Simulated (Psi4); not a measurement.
# [NO2]+ (SMILES O=[N+]=O) at CAM-B3LYP/def2-TZVPPD

Aim: the vertical singlet–triplet gap of [NO2]+ at CAM-B3LYP/def2-TZVPPD, from 2 runs. The job is set up through a QCSchema input.

The results are computed with Psi4 1.11.

1 further run of the same task is left out (set aside as unsound or not needed).

## Step 1: Starting point

The species is [NO2]+ (3 atoms), meant as a singlet with charge +1. SMILES: `O=[N+]=O`. The shape is that of a PBE0-D4/def2-TZVP optimisation.

Bond lengths: O1–N2 1.110 Å, N2–O3 1.110 Å. Angles: O1–N2–O3 180.0°.

## Step 2: Energy and gradient at CAM-B3LYP/def2-TZVPPD

job.json reads:

```json
{
  "schema_name": "qcschema_input",
  "schema_version": 1,
  "molecule": {
    "schema_name": "qcschema_molecule",
    "schema_version": 2,
    "symbols": ["O", "N", "O"],
    "geometry": [-1.08277527, 1.75181391, -0.3960488, -1.89e-05, -1.89e-05, 0.0, 1.08279417, -1.75179501, 0.3960488],
    "molecular_charge": 1,
    "molecular_multiplicity": 1,
    "fix_symmetry": "c1",
    "fix_com": true,
    "fix_orientation": true
  },
  "driver": "gradient",
  "model": {
    "method": "cam-b3lyp",
    "basis": "def2-TZVPPD"
  },
  "keywords": {
    "puream": true,
    "e_convergence": 1e-09,
    "d_convergence": 1e-08,
    "scf_type": "pk",
    "dft_radial_points": 99,
    "dft_spherical_points": 590
  }
}
```

Launch:

```console
psi4 --qcschema job.json -n 1 --memory 2200MB
```

stdout, shortened:

```text
[...]
  Running in c1 symmetry.
[...]
  Nuclear repulsion =   68.664162361828446
[...]
  Multiplicity = 1
[...]
  Nalpha       = 11
  Nbeta        = 11
[...]
    Number of basis functions: 117
[...]
   @RKS iter   1:  -204.63589899529887    4.61776e-01   4.59048e-03 DIIS/ADIIS
[...]
   @RKS iter  10:  -204.73778045368985   -1.27898e-12   5.81099e-10 DIIS
[...]
    Orbital Energies [Eh]
    ---------------------
    Doubly Occupied:
       1A    -19.728434     2A    -19.728431     3A    -15.070667
       4A     -1.809210     5A     -1.699559     6A     -1.082658
       7A     -1.068646     8A     -1.068646     9A     -1.018765
      10A     -0.829653    11A     -0.829653
[...]
  @RKS Final Energy:  -204.73778045368985
   => Energetics <=
    Nuclear Repulsion Energy =             68.6641623618284456
    One-Electron Energy =                -406.8923149736988307
    Two-Electron Energy =                 150.9960658877335788
    DFT Exchange-Correlation Energy =     -17.5056937295530624
    Empirical Dispersion Energy =           0.0000000000000000
    VV10 Nonlocal Energy =                  0.0000000000000000
    Total Energy =                       -204.7377804536898509
[...]
 Multipole Moments:
 ------------------------------------------------------------------------------------
     Multipole            Electronic (a.u.)      Nuclear  (a.u.)        Total (a.u.)
 ------------------------------------------------------------------------------------
 L = 1.  Multiply by 2.5417464519 to convert [e a0] to [Debye]
 Dipole X            :         -0.0000196            0.0000189           -0.0000007
 Dipole Y            :         -0.0000408            0.0000189           -0.0000219
 Dipole Z            :          0.0000030            0.0000000            0.0000030
 Magnitude           :                                                    0.0000221
[...]
  -Total Gradient:
     Atom            X                  Y                   Z
    ------   -----------------  -----------------  -----------------
       1       -0.000761578335     0.001238371437    -0.000279432982
       2        0.000005110190    -0.000020741353     0.000003611978
       3        0.000756468032    -0.001217630281     0.000275821016
[...]
```

The result, in JSON:

```text
{
 "driver": "gradient",
 "model": {
  "method": "cam-b3lyp",
  "basis": "def2-TZVPPD"
 },
 "success": true,
 "return_result": [-0.0007615783347081351, 0.0012383714365474807, -0.00027943298171614894, 5.110190452532729e-06, -2.0741353324578122e-05, 3.6119776492628335e-06, 0.0007564680316763939, -0.0012176302810051887, 0.00027582101575338025],
 "properties": {
  "calcinfo_nbasis": 117,
  "calcinfo_nmo": 117,
  "calcinfo_nalpha": 11,
  "calcinfo_nbeta": 11,
  "calcinfo_natom": 3,
  "nuclear_repulsion_energy": 68.66416236182845,
  "return_energy": -204.73778045368985,
  "return_gradient": [-0.0007615783347081351, 0.0012383714365474807, -0.00027943298171614894, 5.110190452532729e-06, -2.0741353324578122e-05, 3.6119776492628335e-06, 0.0007564680316763939, -0.0012176302810051887, 0.00027582101575338025],
  "scf_one_electron_energy": -406.89231497369883,
  "scf_two_electron_energy": 150.99606588773358,
  "scf_xc_energy": -17.505693729553062,
  "scf_dipole_moment": [-6.814348247896618e-07, -2.1910379338851982e-05, 2.9661080077070245e-06],
  "scf_total_energy": -204.73778045368985,
  "scf_total_gradient": [-0.0007615783347081351, 0.0012383714365474807, -0.00027943298171614894, 5.110190452532729e-06, -2.0741353324578122e-05, 3.6119776492628335e-06, 0.0007564680316763939, -0.0012176302810051887, 0.00027582101575338025],
  "scf_iterations": 10
 }
}
```

Run time: 31 s. Hardware: 1 thread of Intel Xeon Platinum 8488C (Sapphire Rapids), shared host; peak memory 0.88 GiB.

## Step 3: The triplet at the same level

no2.json reads:

```json
{
  "schema_name": "qcschema_input",
  "schema_version": 1,
  "molecule": {
    "schema_name": "qcschema_molecule",
    "schema_version": 2,
    "symbols": ["O", "N", "O"],
    "geometry": [-1.08277527, 1.75181391, -0.3960488, -1.89e-05, -1.89e-05, 0.0, 1.08279417, -1.75179501, 0.3960488],
    "molecular_charge": 1,
    "molecular_multiplicity": 3,
    "fix_symmetry": "c1"
  },
  "driver": "gradient",
  "model": {
    "method": "cam-b3lyp",
    "basis": "def2-TZVPPD"
  },
  "keywords": {
    "reference": "uks",
    "puream": true,
    "e_convergence": 1e-09,
    "d_convergence": 1e-08,
    "scf_type": "pk",
    "dft_radial_points": 99,
    "dft_spherical_points": 590,
    "maxiter": 100,
    "scf_properties": ["QUADRUPOLE", "WIBERG_LOWDIN_INDICES", "MAYER_INDICES"]
  }
}
```

Launch:

```console
psi4 --qcschema no2.json -n 1 --memory 2200MB
```

stdout, shortened:

```text
[...]
  Running in c1 symmetry.
[...]
  Nuclear repulsion =   68.664162361828446
[...]
  Multiplicity = 3
[...]
  Nalpha       = 12
  Nbeta        = 10
[...]
    Number of basis functions: 117
[...]
   @UKS iter   1:  -204.47384860577208    6.23826e-01   2.55381e-03 DIIS/ADIIS
[...]
   @UKS iter  13:  -204.51483792674628   -7.60281e-11   7.93380e-09 DIIS
[...]
   @S^2 Observed:                2.005256132E+00
[...]
  @UKS Final Energy:  -204.51483792674628
   => Energetics <=
    Nuclear Repulsion Energy =             68.6641623618284456
    One-Electron Energy =                -406.9148272922946035
    Two-Electron Energy =                 151.3109470878226830
    DFT Exchange-Correlation Energy =     -17.5751200841028172
    Empirical Dispersion Energy =           0.0000000000000000
    VV10 Nonlocal Energy =                  0.0000000000000000
    Total Energy =                       -204.5148379267462815
[...]
 Multipole Moments:
 ------------------------------------------------------------------------------------
     Multipole            Electronic (a.u.)      Nuclear  (a.u.)        Total (a.u.)
 ------------------------------------------------------------------------------------
 L = 1.  Multiply by 2.5417464519 to convert [e a0] to [Debye]
 Dipole X            :          0.0000112            0.0000001            0.0000113
 Dipole Y            :          0.0000015           -0.0000000            0.0000015
 Dipole Z            :          0.0000066            0.0000000            0.0000067
 Magnitude           :                                                    0.0000132
 L = 2.  Multiply by 1.3450342976 to convert [e a0^2] to [Debye ang]
 Quadrupole XX       :         -9.2716061            0.0000000           -9.2716060
 Quadrupole XY       :          0.0043132           -0.0000000            0.0043132
[...]
  -Total Gradient:
     Atom            X                  Y                   Z
    ------   -----------------  -----------------  -----------------
       1       -0.000011801972    -0.000000854266    -0.205134194430
       2        0.000031238134     0.000001368249    -0.000017101318
       3       -0.000019436361    -0.000000513967     0.205151295644
[...]
```

The result, in JSON:

```text
{
 "driver": "gradient",
 "model": {
  "method": "cam-b3lyp",
  "basis": "def2-TZVPPD"
 },
 "success": true,
 "return_result": [-1.180197169067915e-05, -8.542657128339154e-07, -0.2051341944298568, 3.1238133747399645e-05, 1.3682487390310308e-06, -1.7101317917292292e-05, -1.9436360961783238e-05, -5.139667457605736e-07, 0.20515129564379353],
 "properties": {
  "calcinfo_nbasis": 117,
  "calcinfo_nmo": 117,
  "calcinfo_nalpha": 12,
  "calcinfo_nbeta": 10,
  "calcinfo_natom": 3,
  "nuclear_repulsion_energy": 68.66416236182845,
  "return_energy": -204.51483792674628,
  "return_gradient": [-1.180197169067915e-05, -8.542657128339154e-07, -0.2051341944298568, 3.1238133747399645e-05, 1.3682487390310308e-06, -1.7101317917292292e-05, -1.9436360961783238e-05, -5.139667457605736e-07, 0.20515129564379353],
  "scf_one_electron_energy": -406.9148272922946,
  "scf_two_electron_energy": 151.31094708782268,
  "scf_xc_energy": -17.575120084102817,
  "scf_dipole_moment": [1.1331237307137869e-05, 1.4747495149146773e-06, 6.6578776009018625e-06],
  "scf_total_energy": -204.51483792674628,
  "scf_total_gradient": [-1.180197169067915e-05, -8.542657128339154e-07, -0.2051341944298568, 3.1238133747399645e-05, 1.3682487390310308e-06, -1.7101317917292292e-05, -1.9436360961783238e-05, -5.139667457605736e-07, 0.20515129564379353],
  "scf_iterations": 13
 }
}
```

It took 45 s on 1 thread of Intel Xeon Platinum 8488C (Sapphire Rapids), shared host; peak memory 0.88 GiB.

## Step 4: Outcome

Level: CAM-B3LYP/def2-TZVPPD.

| quantity | value |
| --- | --- |
| singlet: total energy | -204.73778 Eh |
| singlet: HOMO energy | -22.58 eV |
| singlet: LUMO energy | -9.54 eV |
| singlet: HOMO–LUMO gap | 13.03 eV |
| singlet: largest force on an atom | 0.076 eV/Å |
| triplet: total energy | -204.51484 Eh |
| triplet: HOMO energy (highest over α and β) | -16.29 eV |
| triplet: LUMO energy (lowest over α and β) | -15.46 eV |
| triplet: ⟨S²⟩ | 2.005 |
| triplet: largest force on an atom | 10.549 eV/Å |
| vertical energy of the triplet above the singlet | 6.067 eV |

In words: At this shape the triplet lies 6.07 eV (140 kcal/mol) above the singlet.
